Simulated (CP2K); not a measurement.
# BH2F (SMILES [H]B([H])F) at PM3

Aim: the energy difference between two shapes of BH2F at PM3, from 2 runs. 

Program for the calculation: CP2K 2026.2.

2 further runs of the same task are left out: 2 set aside as unsound or not needed.

### 1 The molecule

BH2F: 4 atoms, total charge 0, spin state singlet. As SMILES, `[H]B([H])F`. The coordinates come from a GFN2-xTB relaxation.

Bond lengths: B1–F4 1.306 Å, B1–H2 1.171 Å, B1–H3 1.171 Å. Angles: H2–B1–F4 117.3°, H3–B1–F4 117.3°, H2–B1–H3 125.4°.

### 2 Energy and gradient at PM3

Input file mol.inp:

```
&FORCE_EVAL
    METHOD QUICKSTEP
    &DFT
        &QS
            METHOD PM3
            EPS_DEFAULT 1.0E-10
            &SE
                &COULOMB
                    CUTOFF [angstrom] 50
                    RC_RANGE [angstrom] 0
                &END
                &EXCHANGE
                    CUTOFF [angstrom] 50
                    RC_RANGE [angstrom] 0
                &END
            &END
        &END
        &POISSON
            PERIODIC NONE
            POISSON_SOLVER ANALYTIC
        &END
        &SCF
            SCF_GUESS ATOMIC
            EPS_SCF 1.0E-07
            MAX_SCF 80
            &DIAGONALIZATION
                ALGORITHM STANDARD
            &END
            &MIXING
                METHOD DIRECT_P_MIXING
                ALPHA 0.4
            &END
        &END
        &PRINT
            &MOMENTS
                PERIODIC F
                REFERENCE COM
                MAX_MOMENT 1
            &END
            &MO ON
                ENERGIES T
                OCCUPATION_NUMBERS T
                NDIGITS 6
                &EACH
                    QS_SCF 0
                &END
                ADD_LAST NUMERIC
            &END
            &HIRSHFELD OFF
            &END
        &END
    &END
    &SUBSYS
        &CELL
            ABC 9.8 10.1 8
            PERIODIC NONE
        &END
        &COORD
            B      0.029990     0.049200     0.000600
            H      1.198420    -0.033970     0.015630
            H     -0.578270     1.050180    -0.019450
            F     -0.650140    -1.065400     0.003230
        &END
        &TOPOLOGY
            &CENTER_COORDINATES
            &END
        &END
    &END
    &PRINT
        &FORCES ON
        &END
    &END
&END

&GLOBAL
    PROJECT_NAME mol
    RUN_TYPE ENERGY_FORCE
    PRINT_LEVEL MEDIUM
&END
```

Launch:

```sh
$ OMP_NUM_THREADS=1 cp2k.psmp mol.inp > mol.out
```

The program printed:

```text
CP2K| version string:                                       CP2K version 2026.2
[...]
 GLOBAL| Method name                                                        CP2K
[...]
 GLOBAL| Run type                                                   ENERGY_FORCE
[...]
                             - Atoms:                                          4
[...]
                             - Spherical basis functions:                     10
[...]
 Number of electrons:                                                         12
[...]
     1 P_Mix/Diag. 0.40E+00    0.0     0.71328049       -17.5545717673 -1.76E+01
[...]
    17 DIIS/Diag.  0.15E-06    0.0     0.00000006       -19.4732313202  2.13E-14
  *** SCF run converged in    17 steps ***
  Core-core repulsion energy [eV]:                            304.01475111445814
  Core Hamiltonian energy [eV]:                              -896.20723694722756
  Two-electron integral energy [eV]:                          124.59782690190691
  Electronic energy [eV]:                                    -833.90832349627408
  Total energy [eV]:                                         -529.89357238181606
  Atomic reference energy [eV]:                               526.99601310338335
  Heat of formation [kcal/mol]:                               -66.81930963014145
[...]
 SE_DIPOLE| Moment [Debye]         -0.38303649      -0.62791242      -0.00189998
 SE_DIPOLE| Derivative [a.u.]       0.00000000       0.00000000       0.00000000
 ENERGY| Total FORCE_EVAL ( QS ) energy [hartree]            -19.473231320212502
 FORCES| Atomic forces [hartree/bohr]
 FORCES|   Atom     x               y               z               |f|
 FORCES|      1  5.69599722E-03  9.31187166E-03 -1.51157158E-04   1.09168762E-02
 FORCES|      2  9.09044460E-03  3.18491736E-03  1.27861796E-04   9.63308000E-03
 FORCES|      3 -1.33207740E-03  9.54508628E-03 -7.79364522E-05   9.63790311E-03
 FORCES|      4 -1.34543644E-02 -2.20418753E-02  1.01231814E-04   2.58239121E-02
 FORCES| Sum    -9.71445147E-17  8.32667268E-17  4.33680869E-19
 FORCES| Total atomic force                                       1.27947617E-16
[...]
```

It took 0.44 s on 1 thread of Arm Neoverse N1, shared host; peak memory 0.13 GiB.

### 3 The distorted shape at the same level

Input file job.inp:

```
&GLOBAL
    PROJECT_NAME job
    RUN_TYPE ENERGY_FORCE
    PRINT_LEVEL MEDIUM
&END GLOBAL

&FORCE_EVAL
    METHOD QS
    &DFT
        CHARGE 0
        MULTIPLICITY 1
        &QS
            METHOD PM3
            EPS_DEFAULT 1.0E-10
            &SE
                &COULOMB
                    CUTOFF [angstrom] 50
                    RC_RANGE [angstrom] 0
                &END COULOMB
                &EXCHANGE
                    CUTOFF [angstrom] 50
                    RC_RANGE [angstrom] 0
                &END EXCHANGE
            &END SE
        &END QS
        &POISSON
            PERIODIC NONE
            POISSON_SOLVER ANALYTIC
        &END POISSON
        &SCF
            SCF_GUESS ATOMIC
            EPS_SCF 1.0E-07
            MAX_SCF 80
            &DIAGONALIZATION
                ALGORITHM STANDARD
            &END DIAGONALIZATION
            &MIXING
                METHOD DIRECT_P_MIXING
                ALPHA 0.4
            &END MIXING
        &END SCF
        &PRINT
            &MOMENTS
                PERIODIC F
                REFERENCE COM
                MAX_MOMENT 1
            &END MOMENTS
            &MO ON
                ENERGIES T
                OCCUPATION_NUMBERS T
                NDIGITS 6
                &EACH
                    QS_SCF 0
                &END EACH
                ADD_LAST NUMERIC
            &END MO
            &HIRSHFELD OFF
            &END HIRSHFELD
        &END PRINT
    &END DFT
    &SUBSYS
        &CELL
            ABC [angstrom] 9.9 10.1 8.1
            PERIODIC NONE
        &END CELL
        &COORD
            B     -0.001246     0.043986     0.022800
            H      1.188648     0.002270     0.019044
            H     -0.573992     1.109166    -0.072643
            F     -0.670740    -0.995240     0.069904
        &END COORD
        &TOPOLOGY
            &CENTER_COORDINATES
            &END CENTER_COORDINATES
        &END TOPOLOGY
    &END SUBSYS
    &PRINT
        &FORCES ON
        &END FORCES
    &END PRINT
&END FORCE_EVAL
```

Launch:

```sh
$ OMP_NUM_THREADS=1 cp2k.psmp -i job.inp > job.out 2>&1
```

The program printed:

```text
CP2K| version string:                                       CP2K version 2026.2
[...]
 GLOBAL| Method name                                                        CP2K
[...]
 GLOBAL| Run type                                                   ENERGY_FORCE
[...]
                             - Atoms:                                          4
[...]
                             - Spherical basis functions:                     10
[...]
 Number of electrons:                                                         12
[...]
     1 P_Mix/Diag. 0.40E+00    0.0     0.70642997       -17.4928889973 -1.75E+01
[...]
    17 DIIS/Diag.  0.57E-07    0.0     0.00000005       -19.4644782069 -1.74E-13
  *** SCF run converged in    17 steps ***
  Core-core repulsion energy [eV]:                            308.75602481457008
  Core Hamiltonian energy [eV]:                              -894.12689801722775
  Two-electron integral energy [eV]:                          111.43097029233040
  Electronic energy [eV]:                                    -838.41141287106257
  Total energy [eV]:                                         -529.65538805649237
  Atomic reference energy [eV]:                               526.99601310338335
  Heat of formation [kcal/mol]:                               -61.32664816802490
[...]
 SE_DIPOLE| Moment [Debye]         -0.19316498      -0.24973036      -0.04926346
 SE_DIPOLE| Derivative [a.u.]       0.00000000       0.00000000       0.00000000
 ENERGY| Total FORCE_EVAL ( QS ) energy [hartree]            -19.464478206935357
 FORCES| Atomic forces [hartree/bohr]
 FORCES|   Atom     x               y               z               |f|
 FORCES|      1  6.11792229E-02  1.12871271E-01 -8.20087603E-03   1.28647097E-01
 FORCES|      2  4.59076300E-06  7.87374839E-04  8.55782025E-04   1.16290287E-03
 FORCES|      3  6.06433614E-03 -7.08265919E-03  1.57849682E-03   9.45684335E-03
 FORCES|      4 -6.72481498E-02 -1.06575987E-01  5.76659719E-03   1.26150736E-01
 FORCES| Sum     1.38777878E-16 -5.55111512E-17 -3.46944695E-18
 FORCES| Total atomic force                                       1.49508610E-16
[...]
```

It took 0.44 s on 1 thread of Arm Neoverse N1, shared host; peak memory 0.13 GiB.

### 4 Summary of results

Level: PM3.

| quantity | value |
| --- | --- |
| first shape: total energy | -19.47323 Eh |
| first shape: dipole moment | 0.74 D |
| first shape: HOMO energy | -11.48 eV |
| first shape: heat of formation at this unrelaxed shape | -66.8 kcal/mol |
| first shape: largest force on an atom | 1.328 eV/Å |
| distorted shape: total energy | -19.46448 Eh |
| distorted shape: dipole moment | 0.32 D |
| distorted shape: HOMO energy | -11.12 eV |
| distorted shape: heat of formation at this unrelaxed shape | -61.3 kcal/mol |
| distorted shape: largest force on an atom | 6.615 eV/Å |
| energy change with the atoms displaced | 0.238 eV |

**Reading.** With the atoms displaced the energy rises by 0.24 eV (23.0 kJ/mol). The first shape isn't relaxed at this level, so the change isn't measured from a minimum. The largest force (first shape) is 1.33 eV/Å: the shape isn't a stationary point for this species at this level.
